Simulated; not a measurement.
Results of the Gaussian-basis code of the program.

C$_{2}$H$_{4}$ClFO (`OC(Cl)CF`) at its PBE0-D4/def2-TZVP geometry, where that method's forces vanish. The species carries charge 0 and has multiplicity 1.

| atom | x (Å) | y (Å) | z (Å) |
| --- | --- | --- | --- |
| O1 | 0.4870 | -0.6668 | 1.3479 |
| C2 | 0.0020 | -0.6765 | 0.0676 |
| Cl3 | 1.2411 | -1.2821 | -1.1131 |
| C4 | -0.4769 | 0.6858 | -0.3784 |
| F5 | 0.5257 | 1.6087 | -0.1657 |
| H6 | 1.1135 | 0.0636 | 1.4242 |
| H7 | -0.8128 | -1.3984 | 0.0192 |
| H8 | -0.7436 | 0.6890 | -1.4360 |
| H9 | -1.3360 | 0.9767 | 0.2343 |

Task: For each bond, give half the difference of the two atoms' forces along it (eV/Å; positive pushes the atoms apart) under PBE-D4, r2SCAN-D4, B3LYP-D4, ωB97M-V in def2-TZVPP. (Estimate.)

Result: The calculation gave: 
```json
{"bond": "O1–C2", "length (Å)": "1.369", "PBE-D4": "0.31", "r2SCAN-D4": "0.19", "B3LYP-D4": "0.25", "ωB97M-V": "0.29"}
{"bond": "O1–H6", "length (Å)": "0.965", "PBE-D4": "0.40", "r2SCAN-D4": "0.02", "B3LYP-D4": "-0.05", "ωB97M-V": "-0.11"}
{"bond": "C2–Cl3", "length (Å)": "1.816", "PBE-D4": "0.30", "r2SCAN-D4": "0.28", "B3LYP-D4": "0.31", "ωB97M-V": "-0.02"}
{"bond": "C2–C4", "length (Å)": "1.511", "PBE-D4": "-0.09", "r2SCAN-D4": "-0.05", "B3LYP-D4": "0.02", "ωB97M-V": "0.05"}
{"bond": "C2–H7", "length (Å)": "1.090", "PBE-D4": "0.06", "r2SCAN-D4": "-0.11", "B3LYP-D4": "-0.23", "ωB97M-V": "-0.19"}
{"bond": "C4–F5", "length (Å)": "1.379", "PBE-D4": "0.54", "r2SCAN-D4": "0.34", "B3LYP-D4": "0.41", "ωB97M-V": "0.29"}
{"bond": "C4–H8", "length (Å)": "1.091", "PBE-D4": "0.05", "r2SCAN-D4": "-0.09", "B3LYP-D4": "-0.15", "ωB97M-V": "-0.14"}
{"bond": "C4–H9", "length (Å)": "1.095", "PBE-D4": "0.07", "r2SCAN-D4": "-0.07", "B3LYP-D4": "-0.15", "ωB97M-V": "-0.16"}
```

B3LYP here is the variant with VWN-RPA as its local correlation; programs differ in this.

Wall-clock times of runs on this molecule (9 atoms): PBE-D4/def2-TZVPP single point, 1.4 s; PBE0-D4/def2-TZVPP single point, 1.6 s; B3LYP-D4/def2-TZVPP single point, 2.4 s; B97M-V/def2-TZVPP single point, 4.2 s; PBE0-D4/def2-TZVP relaxation, 16 s; PBE0-D4/def2-TZVP vibrational analysis, 72 s. They ran on 4 threads of Intel Xeon Platinum 8581C. The hosts were shared, so the times are rough. The program was a development build.
